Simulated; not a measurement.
in.yaml

```yaml
crystal:
  periodic: [false, false, false]
  atoms:
    - {symbol: Ge, position_ang: [0.000000, 0.059201, 0.707611]}
    - {symbol: P, position_ang: [0.000000, -0.146566, -1.583698]}
    - {symbol: H, position_ang: [0.000000, -1.295377, 1.470772]}
    - {symbol: H, position_ang: [1.039454, 0.766426, -1.900032]}
    - {symbol: H, position_ang: [-1.039454, 0.766426, -1.900032]}
basis:
  gaussian: {orbitals: cc-pVDZ}
total_charge: 1
magnetization: {spin_polarized: false, initial_magnetization: 3}
correlation: {method: bccd, electrons: outside_noble_gas}
scf: {omitted_lower_state_checks: [cluster_reference]}
output: {forces: true}
```

```sh
$ dft run in.yaml --threads 1 --pin off --events-out ev --progress --plain --max-ram 2393MiB
```

Log:

```
these checks for a lower state are left out or cut short: cluster_reference
651 factors; integrals over basis functions are off by at most 1.2e-3 eV
mean field evaluation 1: about -65780.6180 eV, gradient 1.0e1 eV
mean field evaluation 2: about -65780.6236 eV, gradient 1.0e1 eV
mean field evaluation 4: about -65781.7327 eV, gradient 1.3e0 eV
mean field evaluation 8: about -65781.7784 eV, gradient 4.4e-3 eV
mean field -65781.77842197 eV, -2417.4357685164 hartree, gradient 8.7e-6 eV, S^2 3.750000; 0 other end points of the search recorded, 0 dependent functions left out
19 core orbitals not correlated: weight in the atoms' cores, before any rotation towards them, 0.999 or more for the frozen orbitals, at most 0.000 for the correlated occupied ones
reference -65781.77842197 eV, -2417.4357685164 hartree; 7, 4 occupied and 34, 37 virtual orbitals, 651 factors
second order -4.26031194 eV of doubles, -0.06924104 eV of singles
cycle   1  -5.08702686 eV  change   -7.6e-1 eV  update   7.0e-2
cycle   2  -5.35663676 eV  change   -2.7e-1 eV  update   3.0e-2
cycle   3  -5.37577780 eV  change   -1.9e-2 eV  update   1.4e-2
cycle   4  -5.37444542 eV  change    1.3e-3 eV  update   8.4e-3
cycle   5  -5.37537721 eV  change   -9.3e-4 eV  update   6.0e-3
cycle   6  -5.37537882 eV  change   -1.6e-6 eV  update   3.7e-3
cycle   7  -5.37687863 eV  change   -1.5e-3 eV  update   2.3e-3
cycle   8  -5.37677653 eV  change    1.0e-4 eV  update   1.1e-3
cycle   9  -5.37609394 eV  change    6.8e-4 eV  update   3.9e-4
cycle  10  -5.37638273 eV  change   -2.9e-4 eV  update   1.4e-4
cycle  11  -5.37639809 eV  change   -1.5e-5 eV  update   6.2e-5
cycle  12  -5.37640078 eV  change   -2.7e-6 eV  update   2.8e-5
cycle  13  -5.37637935 eV  change    2.1e-5 eV  update   1.3e-5
cycle  14  -5.37637395 eV  change    5.4e-6 eV  update   4.9e-6
cycle  15  -5.37637591 eV  change   -2.0e-6 eV  update   2.0e-6
cycle  16  -5.37637646 eV  change   -5.5e-7 eV  update   7.4e-7
the calculation of the forces begins
Total energy: -65787.15479843 eV, -2417.6333467071 hartree
Atom 0 at     0.000000     0.059201     0.707611 Å, force     0.000000    -0.518450     1.925456 eV/Å
Atom 1 at     0.000000    -0.146566    -1.583698 Å, force     0.000000     1.477651    -0.683549 eV/Å
Atom 2 at     0.000000    -1.295377     1.470772 Å, force    -0.000000     0.026327     0.028180 eV/Å
Atom 3 at     1.039454     0.766426    -1.900032 Å, force     0.369645    -0.492764    -0.635044 eV/Å
Atom 4 at    -1.039454     0.766426    -1.900032 Å, force    -0.369645    -0.492764    -0.635044 eV/Å
Dipole moment:     0.000000     0.001313    -0.664554 e Å
Checks for a lower state left out: cluster_reference
```

Forces (eV/Å):
```
Ge   0.000 -0.518  1.925
P    0.000  1.478 -0.684
H    0.000  0.026  0.028
H    0.370 -0.493 -0.635
H   -0.370 -0.493 -0.635
```

Ran on 1 thread of AMD EPYC, shared host: 10 s wall, 0.23 GiB peak host memory.
